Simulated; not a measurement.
in.yaml

```yaml
crystal:
  periodic: [false, false, false]
  atoms:
    - {symbol: Al, position_ang: [0.000000, 0.000000, 0.000000]}
    - {symbol: Al, position_ang: [0.000000, 0.000000, 8.474000]}
basis:
  gaussian: {orbitals: cc-pVTZ}
total_charge: 1
magnetization: {spin_polarized: false, initial_magnetization: 3}
correlation: {method: fci, electrons: outside_noble_gas}
```

```sh
$ dft run in.yaml --threads 1 --pin off --events-out ev --progress --plain --max-ram 2393MiB
```

Output:

```
624 factors; integrals over basis functions are off by at most 3.8e-8 eV
mean field evaluation 1: about -13151.2884 eV, gradient 2.5e0 eV
mean field evaluation 2: about -13151.2952 eV, gradient 2.6e0 eV
mean field evaluation 4: about -13151.4513 eV, gradient 6.9e-1 eV
mean field evaluation 8: about -13151.4582 eV, gradient 7.7e-2 eV
mean field evaluation 16: about -13153.9853 eV, gradient 9.4e0 eV
mean field evaluation 32: about -13151.4585 eV, gradient 8.0e-3 eV
mean field evaluation 64: about -13154.0625 eV, gradient 1.8e-3 eV
mean field evaluation 96: about -13154.0640 eV, gradient 3.8e-6 eV
mean field evaluation 128: about -13154.2258 eV, gradient 8.0e-1 eV
mean field evaluation 160: about -13154.1790 eV, gradient 7.9e-1 eV
mean field evaluation 192: about -13155.0003 eV, gradient 5.5e0 eV
mean field evaluation 224: about -13155.6985 eV, gradient 3.3e-1 eV
mean field evaluation 256: about -13151.2581 eV, gradient 2.6e0 eV
mean field evaluation 288: about -13151.4459 eV, gradient 2.1e-1 eV
mean field evaluation 320: about -13154.0640 eV, gradient 1.1e-2 eV
mean field evaluation 352: about -13154.5731 eV, gradient 7.2e-1 eV
mean field evaluation 384: about -13151.4585 eV, gradient 5.3e-6 eV
mean field -13155.74920216 eV, -483.4648658923 hartree, gradient 2.4e-6 eV, S^2 3.750000; 19 other end points of the search recorded, 0 dependent functions left out
mean field evaluation 416: about -13154.5997 eV, gradient 1.2e0 eV
mean field evaluation 448: about -13155.7172 eV, gradient 7.3e-1 eV
mean field evaluation 480: about -13155.7499 eV, gradient 5.3e-2 eV
mean field evaluation 512: about -13154.2491 eV, gradient 4.2e-1 eV
mean field evaluation 544: about -13154.5452 eV, gradient 1.2e0 eV
determinant -13154.11057610 eV, -483.4046474955 hartree, with singles and doubles -13156.06034077 eV, -483.4763000252 hartree
determinant -13154.10893861 eV, -483.4045873186 hartree, with singles and doubles -13156.05925066 eV, -483.4762599643 hartree
determinant -13154.06400199 eV, -483.4029359283 hartree, with singles and doubles -13156.01302638 eV, -483.4745612537 hartree
determinant -13154.06248993 eV, -483.4028803610 hartree, with singles and doubles -13156.01137576 eV, -483.4745005946 hartree
determinant -13151.45851566 eV, -483.3071860716 hartree, with singles and doubles -13156.01287136 eV, -483.4745555567 hartree
determinant -13154.11057610 eV, -483.4046474955 hartree, with singles and doubles -13156.07020260 eV, -483.4766624409 hartree
determinant -13154.10893861 eV, -483.4045873186 hartree, with singles and doubles -13156.06911062 eV, -483.4766223115 hartree
determinant -13154.06400199 eV, -483.4029359283 hartree, with singles and doubles -13156.02187784 eV, -483.4748865386 hartree
determinant -13154.06248993 eV, -483.4028803610 hartree, with singles and doubles -13156.02027960 eV, -483.4748278046 hartree
determinant -13151.45851566 eV, -483.3071860716 hartree, with singles and doubles -13156.47587521 eV, -483.4915706344 hartree
10 core orbitals not correlated: weight in the atoms' cores, before any rotation towards them, 1.000 or more for the frozen orbitals, at most 0.000 for the correlated occupied ones
reference -13154.11057610 eV, -483.4046474955 hartree; 4, 1 occupied and 54, 57 virtual orbitals, 624 factors
state -13157.21260097 eV, -483.5186448066 hartree
10 core orbitals not correlated: weight in the atoms' cores, before any rotation towards them, 1.000 or more for the frozen orbitals, at most 0.000 for the correlated occupied ones
state -13157.21530336 eV, -483.5187441175 hartree
Total energy: -13157.21530336 eV, -483.5187441175 hartree
```

Natural occupations: 1.4389 1.4388 0.5228 0.5092 0.5067 0.4929 0.0201 0.0201 0.0046 0.0045 0.0045 0.0045 0.0037 0.0035 0.0033 0.0033 0.0031 0.0031 0.0024 0.0024 0.0024 0.0024 0.0005 0.0005.

Ran on 1 thread of Arm Neoverse N1, shared host: 25 min wall, 0.83 GiB peak host memory.
